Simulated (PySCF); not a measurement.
PySCF input file for B(Cl)3 anion (BCl3), SMILES ClB(Cl)Cl (connectivity only; charge and spin as stated), charge -1, multiplicity 2, PBE/def2-TZVPD. The structure is a stationary point at B3LYP-D3(BJ)/def2-SVPD. The spin state was assumed, not searched. The isomer is the one that the SMILES or the coordinates give; other isomers of the formula were not compared.

```python
import numpy as np
from pyscf import gto, scf, dft, lo
from pyscf.data import radii
from pyscf.prop.polarizability import uks as pol

mol = gto.M(
    atom='''
    B    -0.00000000    0.00000000   -0.48933453
    Cl    1.55141973   -0.89571260    0.04797397
    Cl   -1.55141973   -0.89571260    0.04797397
    Cl    0.00000000    1.79142519    0.04797397
    ''',
    basis='def2-TZVPD',
    charge=-1,
    spin=1,
    max_memory=1600,
    verbose=4,
)
mf = dft.UKS(mol, xc='pbe').density_fit(auxbasis='def2-universal-jkfit')
mf.grids.level = 3
mf.conv_tol = 1e-10
mf.max_cycle = 100
mf.kernel()
fine, coarse = mf.grids, dft.Grids(mol).set(level=1).build(with_non0tab=True)
for _ in range(3):  # follow internal instabilities
    mf.grids = coarse
    mo, _, stable, _ = mf.stability(return_status=True, nroots=4)
    mf.grids = fine
    if stable:
        break
    mf.kernel(mf.make_rdm1(mo, mf.mo_occ))
mf.analyze()

dm = mf.make_rdm1()
dma, dmb = (dm[0], dm[1]) if dm.ndim == 3 else (dm / 2, dm / 2)
S, Zs, sl = mol.intor('int1e_ovlp'), mol.atom_charges(), mol.aoslice_by_atom()[:, 2:]
def atom_sum(d, blocks=sl):
    return np.array([d[p0:p1].sum() for p0, p1 in blocks])
pop = {'Mulliken': (atom_sum(np.diag(dma @ S)), atom_sum(np.diag(dmb @ S)))}
for name, c in (('lowdin', lo.orth_ao(mol, 'lowdin', pre_orth_ao=None)), ('meta_lowdin', lo.orth_ao(mol, 'meta_lowdin'))):
    c = S @ c
    pop[name] = (atom_sum(np.diag(c.T @ dma @ c)), atom_sum(np.diag(c.T @ dmb @ c)))

for name, (a, b) in pop.items():
    print(name, 'charges', (Zs - a - b).round(4), 'spin', (a - b).round(4))
PS, RS = (dma + dmb) @ S, (dma - dmb) @ S
mayer = np.array([[(PS[a:b, c:d] * PS[c:d, a:b].T + RS[a:b, c:d] * RS[c:d, a:b].T).sum() for c, d in sl] for a, b in sl])
c = S @ lo.orth_ao(mol, 'lowdin', pre_orth_ao=None)
wa, wb = c.T @ dma @ c, c.T @ dmb @ c
wiberg = np.array([[2 * (wa[a:b, e:f]**2 + wb[a:b, e:f]**2).sum() for e, f in sl] for a, b in sl])
for i in range(mol.natm):
    for j in range(i):
        if max(mayer[i, j], wiberg[i, j]) > 0.1:
            print(f'bond order {mol.atom_symbol(j)}{j + 1}-{mol.atom_symbol(i)}{i + 1}: Mayer {mayer[i, j]:.3f}, Wiberg (Lowdin) {wiberg[i, j]:.3f}')
# multipoles about the centre of nuclear charge
Zn = np.array([gto.charge(mol.atom_pure_symbol(i)) for i in range(mol.natm)])
O = Zn @ mol.atom_coords() / Zn.sum()
R = mol.atom_coords() - O
with mol.with_common_orig(O):
    r, rr = mol.intor('int1e_r'), mol.intor('int1e_rr').reshape(3, 3, mol.nao, mol.nao)
dip = (Zs @ R - np.einsum('xij,ij->x', r, dma + dmb)) * 2.541746473
q2 = np.einsum('a,ax,ay->xy', Zs, R, R) - np.einsum('xyij,ij->xy', rr, dma + dmb)
quad = (1.5 * q2 - 0.5 * np.trace(q2) * np.eye(3)) * 1.3450342
print('dipole / D', dip.round(4), 'traceless quadrupole (Buckingham) / D A', quad.round(4))
# charges fitted to the electrostatic potential on shells of 1.4 to 2.0 van der Waals radii
rv = radii.VDW[Zn]
leb = dft.LebedevGrid.MakeAngularGrid(50)[:, :3]
pts = np.vstack([p for s in (1.4, 1.6, 1.8, 2.0) for i in range(mol.natm) for p in [mol.atom_coord(i) + s * rv[i] * leb]
                 for p in [p[(np.linalg.norm(p[:, None] - mol.atom_coords(), axis=2) >= s * rv - 1e-6).all(1)]]])
A = 1 / np.linalg.norm(pts[:, None] - mol.atom_coords(), axis=2)
V = A @ Zs - np.hstack([np.einsum('gij,ij->g', mol.intor('int1e_grids', grids=p), dma + dmb) for p in np.array_split(pts, 40)])
n = mol.natm
esp = np.linalg.solve(np.block([[A.T @ A, np.ones((n, 1))], [np.ones((1, n)), np.zeros((1, 1))]]), np.r_[A.T @ V, mol.charge])[:n]
print('ESP charges', esp.round(4))
p = pol.Polarizability(mf)
p.max_cycle_cphf = 60
try:
    alpha = p.polarizability()
except RuntimeError as err:
    print('polarisability failed:', err)
```

Program output:

```
[...]
spin_pop of  2 Cl 2px      -0.00000
spin_pop of  2 Cl 2py      -0.00000
spin_pop of  2 Cl 2pz       0.00000
spin_pop of  2 Cl 3px      -0.00418
spin_pop of  2 Cl 3py      -0.00199
spin_pop of  2 Cl 3pz       0.04528
spin_pop of  2 Cl 4px      -0.00002
spin_pop of  2 Cl 4py       0.00005
spin_pop of  2 Cl 4pz       0.00198
spin_pop of  2 Cl 5px       0.00015
spin_pop of  2 Cl 5py       0.00005
spin_pop of  2 Cl 5pz       0.00001
spin_pop of  2 Cl 6px       0.00015
spin_pop of  2 Cl 6py       0.00005
spin_pop of  2 Cl 6pz      -0.00000
spin_pop of  2 Cl 7px       0.00008
spin_pop of  2 Cl 7py       0.00003
spin_pop of  2 Cl 7pz       0.00000
spin_pop of  2 Cl 3dxy     -0.00001
spin_pop of  2 Cl 3dyz      0.00055
spin_pop of  2 Cl 3dz^2     0.00108
spin_pop of  2 Cl 3dxz      0.00164
spin_pop of  2 Cl 3dx2-y2   -0.00003
spin_pop of  2 Cl 4dxy      0.00003
spin_pop of  2 Cl 4dyz      0.00001
spin_pop of  2 Cl 4dz^2     0.00028
spin_pop of  2 Cl 4dxz      0.00003
spin_pop of  2 Cl 4dx2-y2    0.00003
spin_pop of  2 Cl 5dxy      0.00000
spin_pop of  2 Cl 5dyz      0.00011
spin_pop of  2 Cl 5dz^2     0.00041
spin_pop of  2 Cl 5dxz      0.00032
spin_pop of  2 Cl 5dx2-y2   -0.00000
spin_pop of  2 Cl 4f-3      0.00001
spin_pop of  2 Cl 4f-2      0.00001
spin_pop of  2 Cl 4f-1      0.00000
spin_pop of  2 Cl 4f+0      0.00000
spin_pop of  2 Cl 4f+1      0.00001
spin_pop of  2 Cl 4f+2      0.00001
spin_pop of  2 Cl 4f+3     -0.00000
spin_pop of  3 Cl 1s       -0.00000
spin_pop of  3 Cl 2s        0.00000
spin_pop of  3 Cl 3s        0.00114
spin_pop of  3 Cl 4s        0.00249
spin_pop of  3 Cl 5s        0.00278
spin_pop of  3 Cl 6s        0.00153
spin_pop of  3 Cl 2px      -0.00000
spin_pop of  3 Cl 2py      -0.00000
spin_pop of  3 Cl 2pz       0.00000
spin_pop of  3 Cl 3px      -0.00090
spin_pop of  3 Cl 3py      -0.00528
spin_pop of  3 Cl 3pz       0.04528
spin_pop of  3 Cl 4px       0.00009
spin_pop of  3 Cl 4py      -0.00006
spin_pop of  3 Cl 4pz       0.00198
spin_pop of  3 Cl 5px       0.00000
spin_pop of  3 Cl 5py       0.00020
spin_pop of  3 Cl 5pz       0.00001
spin_pop of  3 Cl 6px      -0.00000
spin_pop of  3 Cl 6py       0.00021
spin_pop of  3 Cl 6pz      -0.00000
spin_pop of  3 Cl 7px       0.00000
spin_pop of  3 Cl 7py       0.00011
spin_pop of  3 Cl 7pz       0.00000
spin_pop of  3 Cl 3dxy     -0.00004
spin_pop of  3 Cl 3dyz      0.00219
spin_pop of  3 Cl 3dz^2     0.00108
spin_pop of  3 Cl 3dxz      0.00000
spin_pop of  3 Cl 3dx2-y2    0.00001
spin_pop of  3 Cl 4dxy      0.00003
spin_pop of  3 Cl 4dyz      0.00004
spin_pop of  3 Cl 4dz^2     0.00028
spin_pop of  3 Cl 4dxz     -0.00000
spin_pop of  3 Cl 4dx2-y2    0.00003
spin_pop of  3 Cl 5dxy     -0.00000
spin_pop of  3 Cl 5dyz      0.00043
spin_pop of  3 Cl 5dz^2     0.00041
spin_pop of  3 Cl 5dxz     -0.00000
spin_pop of  3 Cl 5dx2-y2    0.00001
spin_pop of  3 Cl 4f-3      0.00001
spin_pop of  3 Cl 4f-2      0.00000
spin_pop of  3 Cl 4f-1      0.00001
spin_pop of  3 Cl 4f+0      0.00000
spin_pop of  3 Cl 4f+1     -0.00000
spin_pop of  3 Cl 4f+2      0.00001
spin_pop of  3 Cl 4f+3     -0.00000
 ** Mulliken Spin Density (per atom)  **
spin density of  0 B =      0.83777
spin density of  1 Cl =      0.05408
spin density of  2 Cl =      0.05408
spin density of  3 Cl =      0.05408
 ** Mulliken pop alpha/beta on meta-lowdin orthogonal AOs **
 ** Mulliken pop       alpha | beta **
pop of  0 B 1s        0.99982 | 0.99977
pop of  0 B 2s        0.61440 | 0.36912
pop of  0 B 3s        0.01445 | 0.00301
pop of  0 B 4s        0.00150 | 0.00009
pop of  0 B 5s        0.00334 | 0.00005
pop of  0 B 6s        0.00849 | 0.00011
pop of  0 B 2px       0.32742 | 0.31405
pop of  0 B 2py       0.32742 | 0.31405
pop of  0 B 2pz       0.70424 | 0.17115
pop of  0 B 3px       0.00427 | 0.00423
pop of  0 B 3py       0.00427 | 0.00423
pop of  0 B 3pz       0.00244 | 0.00050
pop of  0 B 4px       0.00004 | 0.00004
pop of  0 B 4py       0.00004 | 0.00004
pop of  0 B 4pz       0.00012 | 0.00003
pop of  0 B 3dxy      0.00144 | 0.00141
pop of  0 B 3dyz      0.00173 | 0.00200
pop of  0 B 3dz^2     0.00215 | 0.00201
pop of  0 B 3dxz      0.00173 | 0.00200
pop of  0 B 3dx2-y2    0.00144 | 0.00141
pop of  0 B 4dxy      0.00015 | 0.00016
pop of  0 B 4dyz      0.00001 | 0.00002
pop of  0 B 4dz^2     0.00074 | 0.00004
pop of  0 B 4dxz      0.00001 | 0.00002
pop of  0 B 4dx2-y2    0.00015 | 0.00016
pop of  0 B 5dxy      0.00002 | 0.00002
pop of  0 B 5dyz      0.00013 | 0.00012
pop of  0 B 5dz^2     0.00560 | 0.00001
pop of  0 B 5dxz      0.00013 | 0.00012
pop of  0 B 5dx2-y2    0.00002 | 0.00002
pop of  0 B 4f-3      0.00082 | 0.00058
pop of  0 B 4f-2      0.00001 | 0.00001
pop of  0 B 4f-1      0.00011 | 0.00026
pop of  0 B 4f+0      0.00052 | 0.00045
pop of  0 B 4f+1      0.00011 | 0.00026
pop of  0 B 4f+2      0.00001 | 0.00001
pop of  0 B 4f+3      0.00003 | 0.00003
pop of  1 Cl 1s        0.99999 | 0.99999
pop of  1 Cl 2s        0.99982 | 0.99982
pop of  1 Cl 3s        0.92687 | 0.92573
pop of  1 Cl 4s        0.00439 | 0.00191
pop of  1 Cl 5s        0.00309 | 0.00031
pop of  1 Cl 6s        0.00162 | 0.00008
pop of  1 Cl 2px       0.99994 | 0.99994
pop of  1 Cl 2py       0.99994 | 0.99994
pop of  1 Cl 2pz       0.99995 | 0.99994
pop of  1 Cl 3px       0.81750 | 0.82168
pop of  1 Cl 3py       0.91993 | 0.92192
pop of  1 Cl 3pz       0.96592 | 0.92064
pop of  1 Cl 4px       0.00118 | 0.00120
pop of  1 Cl 4py       0.00164 | 0.00159
pop of  1 Cl 4pz       0.00267 | 0.00069
pop of  1 Cl 5px       0.00033 | 0.00018
pop of  1 Cl 5py       0.00021 | 0.00016
pop of  1 Cl 5pz       0.00006 | 0.00005
pop of  1 Cl 6px       0.00023 | 0.00008
pop of  1 Cl 6py       0.00010 | 0.00005
pop of  1 Cl 6pz       0.00003 | 0.00003
pop of  1 Cl 7px       0.00016 | 0.00008
pop of  1 Cl 7py       0.00007 | 0.00004
pop of  1 Cl 7pz       0.00002 | 0.00002
pop of  1 Cl 3dxy      0.00186 | 0.00186
pop of  1 Cl 3dyz      0.00097 | 0.00042
pop of  1 Cl 3dz^2     0.00172 | 0.00064
pop of  1 Cl 3dxz      0.00271 | 0.00107
pop of  1 Cl 3dx2-y2    0.00108 | 0.00111
pop of  1 Cl 4dxy      0.00013 | 0.00010
pop of  1 Cl 4dyz      0.00008 | 0.00007
pop of  1 Cl 4dz^2     0.00037 | 0.00008
pop of  1 Cl 4dxz      0.00013 | 0.00010
pop of  1 Cl 4dx2-y2    0.00027 | 0.00024
pop of  1 Cl 5dxy      0.00010 | 0.00009
pop of  1 Cl 5dyz      0.00018 | 0.00007
pop of  1 Cl 5dz^2     0.00047 | 0.00006
pop of  1 Cl 5dxz      0.00045 | 0.00013
pop of  1 Cl 5dx2-y2    0.00021 | 0.00022
pop of  1 Cl 4f-3      0.00016 | 0.00015
pop of  1 Cl 4f-2      0.00009 | 0.00007
pop of  1 Cl 4f-1      0.00002 | 0.00002
pop of  1 Cl 4f+0      0.00005 | 0.00005
pop of  1 Cl 4f+1      0.00007 | 0.00006
pop of  1 Cl 4f+2      0.00004 | 0.00004
pop of  1 Cl 4f+3      0.00007 | 0.00007
pop of  2 Cl 1s        0.99999 | 0.99999
pop of  2 Cl 2s        0.99982 | 0.99982
pop of  2 Cl 3s        0.92687 | 0.92573
pop of  2 Cl 4s        0.00439 | 0.00191
pop of  2 Cl 5s        0.00309 | 0.00031
pop of  2 Cl 6s        0.00162 | 0.00008
pop of  2 Cl 2px       0.99994 | 0.99994
pop of  2 Cl 2py       0.99994 | 0.99994
pop of  2 Cl 2pz       0.99995 | 0.99994
pop of  2 Cl 3px       0.81750 | 0.82168
pop of  2 Cl 3py       0.91993 | 0.92192
pop of  2 Cl 3pz       0.96592 | 0.92064
pop of  2 Cl 4px       0.00118 | 0.00120
pop of  2 Cl 4py       0.00164 | 0.00159
pop of  2 Cl 4pz       0.00267 | 0.00069
pop of  2 Cl 5px       0.00033 | 0.00018
pop of  2 Cl 5py       0.00021 | 0.00016
pop of  2 Cl 5pz       0.00006 | 0.00005
pop of  2 Cl 6px       0.00023 | 0.00008
pop of  2 Cl 6py       0.00010 | 0.00005
pop of  2 Cl 6pz       0.00003 | 0.00003
pop of  2 Cl 7px       0.00016 | 0.00008
pop of  2 Cl 7py       0.00007 | 0.00004
pop of  2 Cl 7pz       0.00002 | 0.00002
pop of  2 Cl 3dxy      0.00186 | 0.00186
pop of  2 Cl 3dyz      0.00097 | 0.00042
pop of  2 Cl 3dz^2     0.00172 | 0.00064
pop of  2 Cl 3dxz      0.00271 | 0.00107
pop of  2 Cl 3dx2-y2    0.00108 | 0.00111
pop of  2 Cl 4dxy      0.00013 | 0.00010
pop of  2 Cl 4dyz      0.00008 | 0.00007
pop of  2 Cl 4dz^2     0.00037 | 0.00008
pop of  2 Cl 4dxz      0.00013 | 0.00010
pop of  2 Cl 4dx2-y2    0.00027 | 0.00024
pop of  2 Cl 5dxy      0.00010 | 0.00009
pop of  2 Cl 5dyz      0.00018 | 0.00007
pop of  2 Cl 5dz^2     0.00047 | 0.00006
pop of  2 Cl 5dxz      0.00045 | 0.00013
pop of  2 Cl 5dx2-y2    0.00021 | 0.00022
pop of  2 Cl 4f-3      0.00016 | 0.00015
pop of  2 Cl 4f-2      0.00009 | 0.00007
pop of  2 Cl 4f-1      0.00002 | 0.00002
pop of  2 Cl 4f+0      0.00005 | 0.00005
pop of  2 Cl 4f+1      0.00007 | 0.00006
pop of  2 Cl 4f+2      0.00004 | 0.00004
pop of  2 Cl 4f+3      0.00007 | 0.00007
pop of  3 Cl 1s        0.99999 | 0.99999
pop of  3 Cl 2s        0.99982 | 0.99982
pop of  3 Cl 3s        0.92687 | 0.92573
pop of  3 Cl 4s        0.00439 | 0.00191
pop of  3 Cl 5s        0.00309 | 0.00031
pop of  3 Cl 6s        0.00162 | 0.00008
pop of  3 Cl 2px       0.99995 | 0.99995
pop of  3 Cl 2py       0.99994 | 0.99994
pop of  3 Cl 2pz       0.99995 | 0.99994
pop of  3 Cl 3px       0.97114 | 0.97204
pop of  3 Cl 3py       0.76629 | 0.77157
pop of  3 Cl 3pz       0.96592 | 0.92064
pop of  3 Cl 4px       0.00187 | 0.00178
pop of  3 Cl 4py       0.00095 | 0.00100
pop of  3 Cl 4pz       0.00267 | 0.00069
pop of  3 Cl 5px       0.00015 | 0.00015
pop of  3 Cl 5py       0.00039 | 0.00019
pop of  3 Cl 5pz       0.00006 | 0.00005
pop of  3 Cl 6px       0.00003 | 0.00004
pop of  3 Cl 6py       0.00030 | 0.00010
pop of  3 Cl 6pz       0.00003 | 0.00003
pop of  3 Cl 7px       0.00002 | 0.00002
pop of  3 Cl 7py       0.00021 | 0.00010
pop of  3 Cl 7pz       0.00002 | 0.00002
pop of  3 Cl 3dxy      0.00068 | 0.00073
pop of  3 Cl 3dyz      0.00359 | 0.00140
pop of  3 Cl 3dz^2     0.00172 | 0.00064
pop of  3 Cl 3dxz      0.00009 | 0.00009
pop of  3 Cl 3dx2-y2    0.00225 | 0.00224
pop of  3 Cl 4dxy      0.00034 | 0.00031
pop of  3 Cl 4dyz      0.00016 | 0.00011
pop of  3 Cl 4dz^2     0.00037 | 0.00008
pop of  3 Cl 4dxz      0.00006 | 0.00006
pop of  3 Cl 4dx2-y2    0.00006 | 0.00003
pop of  3 Cl 5dxy      0.00027 | 0.00028
pop of  3 Cl 5dyz      0.00059 | 0.00016
pop of  3 Cl 5dz^2     0.00047 | 0.00006
pop of  3 Cl 5dxz      0.00004 | 0.00005
pop of  3 Cl 5dx2-y2    0.00004 | 0.00003
pop of  3 Cl 4f-3      0.00016 | 0.00015
pop of  3 Cl 4f-2      0.00002 | 0.00002
pop of  3 Cl 4f-1      0.00009 | 0.00008
pop of  3 Cl 4f+0      0.00005 | 0.00005
pop of  3 Cl 4f+1      0.00000 | 0.00000
pop of  3 Cl 4f+2      0.00011 | 0.00009
pop of  3 Cl 4f+3      0.00007 | 0.00007
In total            29.00000 | 28.00000
 [note: PySCF takes these on meta-Lowdin orbitals]
 ** Mulliken atomic charges   ( Nelec_alpha | Nelec_beta ) **
charge of  0B =     -0.22093  (     3.02935      2.19158 )
charge of  1Cl =     -0.25969  (     8.65688      8.60281 )
charge of  2Cl =     -0.25969  (     8.65688      8.60281 )
charge of  3Cl =     -0.25969  (     8.65688      8.60281 )

WARN: System has nonzero charge -1; the dipole moment is origin-dependent.
Location of origin: [0. 0. 0.]

Dipole moment(X, Y, Z, Debye):  0.00000, -0.00002,  0.52561
Mulliken charges [-0.0148 -0.3284 -0.3284 -0.3284] spin [0.955 0.015 0.015 0.015]
lowdin charges [-1.7989  0.2663  0.2663  0.2663] spin [0.6513 0.1162 0.1162 0.1162]
meta_lowdin charges [-0.2209 -0.2597 -0.2597 -0.2597] spin [0.8378 0.0541 0.0541 0.0541]
bond order B1-Cl2: Mayer 0.910, Wiberg (Lowdin) 2.182
bond order B1-Cl3: Mayer 0.910, Wiberg (Lowdin) 2.182
bond order Cl2-Cl3: Mayer 0.023, Wiberg (Lowdin) 0.383
bond order B1-Cl4: Mayer 0.910, Wiberg (Lowdin) 2.182
bond order Cl2-Cl4: Mayer 0.023, Wiberg (Lowdin) 0.383
bond order Cl3-Cl4: Mayer 0.023, Wiberg (Lowdin) 0.383
dipole / D [ 0.     -0.      0.5256] traceless quadrupole (Buckingham) / D A [[-2.9097 -0.      0.    ]
 [-0.     -2.9099  0.    ]
 [ 0.      0.      5.8195]]
ESP charges [-0.2405 -0.2553 -0.2553 -0.2489]
Isotropic polarizability 94.8611321989
Polarizability anisotropy 15.2607274458
```

Self-consistency was reached. The highest occupied alpha orbital lies at +0.040 hartree: with PBE the extra electron is held only by the finite basis, so the polarisability in particular depends on the diffuse functions. The Löwdin charges and Wiberg (Löwdin) bond orders are distorted by the large, diffuse basis and should not be read chemically.

Cost: roughly 4 core-minutes.
